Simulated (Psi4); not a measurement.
**CHNS (SMILES N=C=S) at MP2/def2-TZVP**

Aim: the energy change on altering one bond length of CHNS at MP2/def2-TZVP, from 2 runs. 

The results are computed with Psi4 1.11.

### 1 The structure to begin with

The species is CHNS (4 atoms), meant as a singlet with charge 0. As SMILES, `N=C=S`. The coordinates come from a PBE0-D4/def2-TZVP relaxation.

Bond lengths: N1–C2 1.197 Å, C2–S3 1.563 Å, N1–H4 1.004 Å. Angles: N1–C2–S3 174.4°, C2–N1–H4 132.5°.

### 2 The energy at MP2/def2-TZVP

The input, calc.py:

```python
import psi4

psi4.set_memory(2200000000)
psi4.set_num_threads(1)
psi4.core.set_output_file('run.log', False)

geom = psi4.geometry("""
0 1
N     -0.250070     0.634650    -0.475270
C      0.306250    -0.206190     0.170680
S      1.162880    -1.237190     0.975330
H     -1.219070     0.808720    -0.670740
units angstrom
symmetry c1
""")

options = {'basis': 'def2-TZVP', 'puream': True, 'e_convergence': 1e-09, 'd_convergence': 1e-08, 'scf_type': 'pk', 'num_frozen_docc': 7, 'mp2_type': 'conv'}
psi4.set_options(options)

result = psi4.energy('mp2', molecule=geom)
print(f'total energy {result:.8f} hartree = {result * 27.211386:.5f} eV')
```

The run is started by

```
python calc.py
```

run.log:

```text
[...]
  Running in c1 symmetry.
[...]
  Nuclear repulsion =   80.201261281549932
[...]
  Multiplicity = 1
[...]
  Nalpha       = 15
  Nbeta        = 15
[...]
    Number of basis functions: 105
[...]
   @RHF iter   1:  -490.39515146720453   -5.69983e-01   3.81472e-03 ADIIS/DIIS
[...]
   @RHF iter  14:  -490.46106870476183   -3.35376e-12   5.16495e-09 DIIS
[...]
    Orbital Energies [Eh]
    ---------------------
    Doubly Occupied:
       1A    -91.958945     2A    -15.603960     3A    -11.385096
       4A     -8.965480     5A     -6.647370     6A     -6.645005
       7A     -6.644739     8A     -1.282746     9A     -1.050989
      10A     -0.821346    11A     -0.612151    12A     -0.573079
      13A     -0.567486    14A     -0.388890    15A     -0.373142
[...]
  @RHF Final Energy:  -490.46106870476183
   => Energetics <=
    Nuclear Repulsion Energy =             80.2012612815499324
    One-Electron Energy =                -834.2838134210705903
    Two-Electron Energy =                 263.6214834347588294
    Total Energy =                       -490.4610687047618285
[...]
 Multipole Moments:
 ------------------------------------------------------------------------------------
     Multipole            Electronic (a.u.)      Nuclear  (a.u.)        Total (a.u.)
 ------------------------------------------------------------------------------------
 L = 1.  Multiply by 2.5417464519 to convert [e a0] to [Debye]
 Dipole X            :          0.8828993           -1.6999670           -0.8170677
 Dipole Y            :         -1.0299179            1.2503437            0.2204258
 Dipole Z            :          0.8057727           -1.0236483           -0.2178756
 Magnitude           :                                                    0.8738747
[...]
	SCS-MP2 Total Energy (a.u.)        :  -490.96306330703175
	SOS-MP2 Total Energy (a.u.)        :  -490.91843383159750
	SCSN-MP2 Total Energy (a.u.)       :  -490.69671233505471
[...]
	SOS-PI-MP2 Total Energy (a.u.)     :  -490.99466135273673
[...]
	MP2 Total Energy (a.u.)            :  -490.97609473676096
[...]
```

Standard output:

```text
total energy -490.97609474 hartree = -13360.14003 eV
```

Run time: 7.2 s. Hardware: 1 thread of AMD EPYC 7R43 (Zen 3), shared host; peak memory 0.67 GiB.

### 3 The distorted shape, same level

The input, job.inp:

```
memory 2200 MB

molecule molecule1 {
  N     -0.104708     0.608537    -0.445947
  C      0.451612    -0.232303     0.200003
  S      1.308242    -1.263303     1.004653
  H     -1.219070     0.808720    -0.670740
  symmetry c1
}

set basis def2-TZVP
set puream true
set e_convergence 1e-09
set d_convergence 1e-08
set scf_type pk
set num_frozen_docc 7
set mp2_type conv

e_tot, wfn = energy('mp2', return_wfn=True)
```

The run is started by

```
psi4 -i job.inp -o job.out -n 1
```

job.out:

```text
[...]
  Running in c1 symmetry.
[...]
  Nuclear repulsion =   79.537326702886858
[...]
  Multiplicity = 1
[...]
  Nalpha       = 15
  Nbeta        = 15
[...]
    Number of basis functions: 105
[...]
   @RHF iter   1:  -490.38030300260476   -6.34718e-01   3.65329e-03 DIIS/ADIIS
[...]
   @RHF iter  14:  -490.44291609319163   -3.75167e-12   5.19187e-09 DIIS
[...]
    Orbital Energies [Eh]
    ---------------------
    Doubly Occupied:
       1A    -91.956443     2A    -15.613445     3A    -11.380328
       4A     -8.963002     5A     -6.644900     6A     -6.642537
       7A     -6.642253     8A     -1.270390     9A     -1.044749
      10A     -0.770997    11A     -0.607947    12A     -0.568596
      13A     -0.563545    14A     -0.384888    15A     -0.369967
[...]
  @RHF Final Energy:  -490.44291609319163
   => Energetics <=
    Nuclear Repulsion Energy =             79.5373267028868582
    One-Electron Energy =                -833.1125094498928547
    Two-Electron Energy =                 263.1322666538143835
    Total Energy =                       -490.4429160931916272
[...]
 Multipole Moments:
 ------------------------------------------------------------------------------------
     Multipole            Electronic (a.u.)      Nuclear  (a.u.)        Total (a.u.)
 ------------------------------------------------------------------------------------
 L = 1.  Multiply by 2.5417464519 to convert [e a0] to [Debye]
 Dipole X            :          0.8984568           -1.8338526           -0.9353959
 Dipole Y            :         -1.0130003            1.2743951            0.2613948
 Dipole Z            :          0.7947108           -1.0506562           -0.2559455
 Magnitude           :                                                    1.0043907
[...]
	SCS-MP2 Total Energy (a.u.)        :  -490.94890816125383
	SOS-MP2 Total Energy (a.u.)        :  -490.90394084003799
	SCSN-MP2 Total Energy (a.u.)       :  -490.68034354921150
[...]
	SOS-PI-MP2 Total Energy (a.u.)     :  -490.98077829784569
[...]
	MP2 Total Energy (a.u.)            :  -490.96200534587791
[...]
```

Run time: 7.2 s. Hardware: 1 thread of AMD EPYC 7R43 (Zen 3), shared host; peak memory 0.67 GiB.

### 4 Outcome

At MP2/def2-TZVP, 7 core orbitals frozen:

| quantity | value |
| --- | --- |
| first shape: total energy | -490.97609 Eh |
| first shape: HOMO energy (Hartree–Fock orbitals) | -10.15 eV |
| first shape: LUMO energy (Hartree–Fock orbitals) | 2.55 eV |
| first shape: HOMO–LUMO gap (Hartree–Fock orbitals) | 12.70 eV |
| first shape: correlation energy (7 core orbitals frozen) | -515.0 mEh |
| distorted shape: total energy | -490.96201 Eh |
| distorted shape: HOMO energy (Hartree–Fock orbitals) | -10.07 eV |
| distorted shape: LUMO energy (Hartree–Fock orbitals) | 2.00 eV |
| distorted shape: HOMO–LUMO gap (Hartree–Fock orbitals) | 12.07 eV |
| distorted shape: correlation energy (7 core orbitals frozen) | -519.1 mEh |
| energy change with the N1–H4 bond stretched from 1.004 to 1.154 Å | 0.383 eV |

In words: With the N1–H4 bond stretched from 1.004 to 1.154 Å the energy rises by 0.38 eV (37.0 kJ/mol). The first shape isn't relaxed at this level, so the change isn't measured from a minimum.
